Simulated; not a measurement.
in.yaml

```yaml
crystal:
  periodic: [false, false, false]
  atoms:
    - {symbol: Ge, position_ang: [0.000000, 0.198796, 0.649024]}
    - {symbol: Na, position_ang: [0.000000, -0.704758, -2.098236]}
    - {symbol: H, position_ang: [0.000000, 1.747831, 1.084273]}
basis:
  gaussian: {orbitals: cc-pVDZ}
correlation: {method: fic_mrcisd_q, electrons: outside_noble_gas, active_space: {window: {electrons: 2, orbitals: 2}}}
```

```sh
$ dft run in.yaml --threads 1 --pin off --events-out ev --progress --plain --max-ram 2393MiB
```

Log:

```
540 factors; integrals over basis functions are off by at most 1.1e-3 eV
mean field evaluation 1: about -60890.9970 eV, gradient 5.3e0 eV
mean field evaluation 2: about -60891.0030 eV, gradient 5.4e0 eV
mean field evaluation 4: about -60891.2035 eV, gradient 4.2e-1 eV
mean field evaluation 8: about -60891.2053 eV, gradient 1.7e-3 eV
mean field evaluation 16: about -60890.2106 eV, gradient 1.3e-2 eV
mean field evaluation 32: about -60863.5481 eV, gradient 3.2e1 eV
mean field evaluation 64: about -60876.0101 eV, gradient 2.0e1 eV
mean field evaluation 96: about -60890.2066 eV, gradient 6.4e-1 eV
mean field -60891.20527652 eV, -2237.7105203707 hartree, gradient 8.4e-6 eV, S^2 0.000000; 9 other end points of the search recorded, 0 dependent functions left out; unrestricted orbitals would lower it
reference -60891.20527652 eV, -2237.7105203707 hartree; 22, 22 occupied and 28, 28 virtual orbitals, 540 factors
state -60891.62914989 eV, -2237.7260974298 hartree
contracted CI cycle   1: correlation 0.00000000 eV, 0.0000000000 hartree, residual 9.58e0 eV
contracted CI cycle   2: correlation -2.30783711 eV, -0.0848114494 hartree, residual 2.04e0 eV
...
state -60891.62914989 eV, -2237.7260974298 hartree; corrected -60894.35224182 eV, -2237.8261692124 hartree
state -60891.61682935 eV, -2237.7256446582 hartree
...
state -60891.61682935 eV, -2237.7256446582 hartree; corrected -60894.34191613 eV, -2237.8257897505 hartree
state -60891.62914989 eV, -2237.7260974298 hartree; corrected -60894.35224182 eV, -2237.8261692124 hartree
state -60891.57284339 eV, -2237.7240282042 hartree
...
contracted CI cycle   2: correlation -2.42144663 eV, -0.0889865225 hartree, residual 1.71e0 eV
contracted CI cycle   3: correlation -2.51505908 eV, -0.0924267163 hartree, residual 5.44e-1 eV
contracted CI cycle   4: correlation -2.52601310 eV, -0.0928292691 hartree, residual 2.32e-1 eV
contracted CI cycle   5: correlation -2.52878868 eV, -0.0929312701 hartree, residual 1.58e-1 eV
contracted CI cycle   6: correlation -2.53036662 eV, -0.0929892582 hartree, residual 1.16e-1 eV
contracted CI cycle   7: correlation -2.53089970 eV, -0.0930088485 hartree, residual 4.98e-2 eV
contracted CI cycle   8: correlation -2.53097983 eV, -0.0930117931 hartree, residual 1.86e-2 eV
contracted CI cycle   9: correlation -2.53099188 eV, -0.0930122359 hartree, residual 7.62e-3 eV
contracted CI cycle  10: correlation -2.53099384 eV, -0.0930123082 hartree, residual 2.99e-3 eV
contracted CI cycle  11: correlation -2.53099414 eV, -0.0930123189 hartree, residual 1.18e-3 eV
state -60891.57284339 eV, -2237.7240282042 hartree; corrected -60894.32409089 eV, -2237.8251346850 hartree
state -60891.62914989 eV, -2237.7260974298 hartree; corrected -60894.35224182 eV, -2237.8261692124 hartree
2 active orbitals were swapped for others, from the solution at -60891.57283159 eV, -2237.7240277703 hartree to that at -60891.61651765 eV, -2237.7256332037 hartree; typed "places" are swapped only where nearly empty or full, and so, without "given_window_search", are "orbital_numbers", "shells" and a window whose orbitals a file names under [Active]
2 active orbitals were swapped for others, from the solution at -60891.61651765 eV, -2237.7256332036 hartree to that at -60891.62914652 eV, -2237.7260973061 hartree; typed "places" are swapped only where nearly empty or full, and so, without "given_window_search", are "orbital_numbers", "shells" and a window whose orbitals a file names under [Active]
Total energy: -60894.35224182 eV, -2237.8261692124 hartree
```

Natural occupations: 1.9710 0.0290.

For the same geometry and basis RCCSDTQ lies 22.8 meV higher.

Ran on 1 thread of Arm Neoverse V1, shared host: 6 s wall, 0.1 GiB peak host memory.
